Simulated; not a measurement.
**C2H2O2: rigid scan of one bond length**

How does the energy of C2H2O2 change as one bond is stretched? The task is a rigid scan of one bond length, for C2H2O2. SMILES: OC1=CO1.

Program: the Python package of the program. Level of theory: B3LYP/cc-pVDZ. These are calculated values, not measurements.

### Step 1. The structure

Bond lengths: O1–C2 1.244 Å, C2–C3 1.261 Å, C2–O4 1.331 Å, C3–O4 1.290 Å, O1–H5 1.006 Å, C3–H6 1.077 Å. Angles: O1–C2–C3 156.2°, O1–C2–O4 144.0°, C3–C2–O4 59.6°, C2–O1–H5 108.8°, C2–C3–O4 62.9°, C2–C3–H6 159.0°, O4–C3–H6 138.0°, C2–O4–C3 57.5°.

Input file c2h2o2.xyz:

```xyz
6

O    -0.58250    0.99940   -0.89280
C    -0.09730    0.14390   -0.13170
C     0.71280   -0.31970    0.71560
O    -0.16200   -1.13510    0.23160
H    -1.37420    0.59860   -1.36750
H     1.54540   -0.35110    1.39870
```

### Step 2. The script

scan_c2h2o2.py reads:

```python
import dft
import numpy as np


def main() -> None:
    mol = dft.Crystal.molecule_from_extxyz("c2h2o2.xyz")

    symbols = [site.symbol for site in mol.cartesian_sites]
    start = np.array([site.position_ang for site in mol.cartesian_sites])
    axis = (start[0] - start[1]) / np.linalg.norm(start[0] - start[1])
    moving = [0, 4]
    lengths, energies = [1.094, 1.144, 1.194, 1.244, 1.293, 1.343, 1.393, 1.467], []
    for length in lengths:
        xyz = start.copy()
        xyz[moving] += (length - np.linalg.norm(start[0] - start[1])) * axis
        point = dft.Crystal.molecule()
        for symbol, xyz in zip(symbols, xyz):
            point = point.atom(symbol, xyz.tolist())
        model = (
            point.calculation()
            .basis(gaussian="cc-pVDZ")
            .functional("b3lyp")
        )
        summary = model.run(threads=1, backend="cpu").report
        energies.append(summary["free_energy_ev"])
        print(f"r = {length:6.3f} A  E = {energies[-1]:.5f} eV  <S^2> = {abs(summary['mean_field']['state']['spin_squared']):.3f}")

    fit = np.polynomial.Polynomial.fit(lengths, np.array(energies) - min(energies), 4).convert()
    roots = [r.real for r in fit.deriv().roots() if abs(r.imag) < 1e-9 and fit.deriv(2)(r.real) > 0]
    r_e = min(roots, key=lambda r: abs(r - lengths[int(np.argmin(energies))]))
    print(f"minimum of the fit at {r_e:.4f} A, force constant {fit.deriv(2)(r_e):.2f} eV/A^2")


if __name__ == "__main__":
    main()
```

### Step 3. The input behind the calls

The engine receives this input (first run):

```yaml
crystal:
  periodic: [false, false, false]
  atoms:
    - { symbol: O, position_ang: [-0.5241280696785807, 0.896479170671941, -0.8012359518391752] }
    - { symbol: C, position_ang: [-0.0973, 0.1439, -0.1317] }
    - { symbol: C, position_ang: [0.7128, -0.3197, 0.7156] }
    - { symbol: O, position_ang: [-0.162, -1.1351, 0.2316] }
    - { symbol: H, position_ang: [-1.315828069678581, 0.4956791706719411, -1.275935951839175] }
    - { symbol: H, position_ang: [1.5454, -0.3511, 1.3987] }
basis:
  gaussian:
    orbitals: cc-pVDZ
hamiltonian:
  xc: b3lyp
```

### Step 4. The run

Launch:

```console
$ python scan_c2h2o2.py
```

The log of the run:

```text
r =  1.094 A  E = -6192.60259 eV  <S^2> = 0.000
r =  1.144 A  E = -6193.55617 eV  <S^2> = 0.000
r =  1.194 A  E = -6194.16027 eV  <S^2> = 0.000
r =  1.244 A  E = -6194.50320 eV  <S^2> = 0.000
r =  1.293 A  E = -6194.65044 eV  <S^2> = 0.000
r =  1.343 A  E = -6194.65826 eV  <S^2> = 0.000
r =  1.393 A  E = -6194.56099 eV  <S^2> = 0.000
r =  1.467 A  E = -6194.28592 eV  <S^2> = 0.000
minimum of the fit at 1.3204 A, force constant 47.15 eV/A^2
```

Wall time 8.7 s (1 thread of Arm Neoverse V2, shared host); peak memory 0.19 GiB.

### Step 5. Inputs of later runs

The engine's inputs for some of the other runs:

Run 2, against run 1:

```diff
@@ -4 +4 @@
-    - { symbol: O, position_ang: [-0.5241280696785807, 0.896479170671941, -0.8012359518391752] }
+    - { symbol: O, position_ang: [-0.5436357511081319, 0.9308749280152655, -0.8318363152687535] }
@@ -8 +8 @@
-    - { symbol: H, position_ang: [-1.315828069678581, 0.4956791706719411, -1.275935951839175] }
+    - { symbol: H, position_ang: [-1.335335751108132, 0.5300749280152656, -1.3065363152687535] }
```

Run 4, against run 1:

```diff
@@ -4 +4 @@
-    - { symbol: O, position_ang: [-0.5241280696785807, 0.896479170671941, -0.8012359518391752] }
+    - { symbol: O, position_ang: [-0.5826511139672343, 0.9996664427019146, -0.8930370421279104] }
@@ -8 +8 @@
-    - { symbol: H, position_ang: [-1.315828069678581, 0.4956791706719411, -1.275935951839175] }
+    - { symbol: H, position_ang: [-1.3743511139672344, 0.5988664427019147, -1.3677370421279103] }
```

Run 8, against run 1:

```diff
@@ -4 +4 @@
-    - { symbol: O, position_ang: [-0.5241280696785807, 0.896479170671941, -0.8012359518391752] }
+    - { symbol: O, position_ang: [-0.6696553731430328, 1.153071520453142, -1.0295146630238299] }
@@ -8 +8 @@
-    - { symbol: H, position_ang: [-1.315828069678581, 0.4956791706719411, -1.275935951839175] }
+    - { symbol: H, position_ang: [-1.4613553731430329, 0.7522715204531422, -1.5042146630238298] }
```

Lines on the test bed's own set-up are left out of the output.

### Step 6. The engine's runs

From the records of these 8 runs:

```
run  distance (Å)  energy from run 6 (eV)  SCF cycles  CPU time (s)
  1          1.09                  2.0557          18          0.98
  2          1.14                  1.1021          18           1.1
  3          1.19                  0.4980          18           1.1
  4          1.24                  0.1551          17          0.99
  5          1.29                  0.0078          17          0.99
  6          1.34                  0.0000          17             1
  7          1.39                  0.0973          19           1.1
  8          1.47                  0.3723          17             1
```

### Step 7. What came out

| quantity | value |
| --- | --- |
| bond length at the fit's minimum | 1.3204 Å |
| runs compared | 8 |
| range of energy | 2.056 eV |
| lowest point, distance (Å) | 1.34 |

The lowest point, at 1.34, lies inside the range. The ends stand 2.06 and 0.372 eV above it. The distance scanned is the script's pair 1, 0. The rest of the molecule is held rigid at a force-field or estimated start geometry, and the basis set is modest; single-reference methods fail as a bond breaks. b3lyp holds the VWN-RPA fit, as in Gaussian; the form of ORCA and Turbomole is b3lyp5. The orbitals are restricted, so S² is zero by construction. Toward dissociation an unrestricted state lies under the restricted one, by 1 to 2 eV or more.
